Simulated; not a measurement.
Pulling on the B2–F1 bond in BF3 (SMILES FB(F)F) (multiplicity 1 held, fragments rigid). Energies count from the point at 1.316 Å.
Geometry at that point (charge 0, multiplicity 1):
| atom | x (Å) | y (Å) | z (Å) |
|---|---|---|---|
| F | 1.1812 | -0.5767 | 0.0555 |
| B | 0.0000 | 0.0000 | 0.0000 |
| F | -1.0895 | -0.7357 | -0.0507 |
| F | -0.0917 | 1.3124 | -0.0048 |

Signs of static correlation in cc-pVTZ, from runs.

```tsv
R (Å)	T1 of restricted CCSD	⟨S²⟩ of UHF	largest double amplitude of restricted CCSD
1.053	0.010	0.000	0.021
1.184	0.011	0.000	0.018
1.316	0.012	0.000	0.018
1.447	0.013	0.000	0.020
1.579	0.014	0.000	[?]
1.776	0.015	0.000	0.047
1.973	0.017	0.000	0.089
2.302	0.024	0.718	0.161
2.631	0.039	0.913	0.249
3.026	[?]	0.980	0.411
3.552	0.103	1.001	0.708
4.210	0.129	1.006	0.992
```

### Question
Fill in the missing entries.

### Answer

- 1.579, largest double amplitude of restricted CCSD: 0.028
- 3.026, T1 of restricted CCSD: 0.065

Doubts at one or more of the structures used: a restricted determinant that unrestricted orbitals would lower (R-CCSD(T)/cc-pVTZ); other coupled-cluster roots lie near (R-CCSD(T)/cc-pVTZ); T1 above 0.05 (R-CCSD(T)/cc-pVTZ, U-CCSD(T)/cc-pVTZ); a spin-contaminated determinant (U-CCSD(T)/cc-pVTZ).
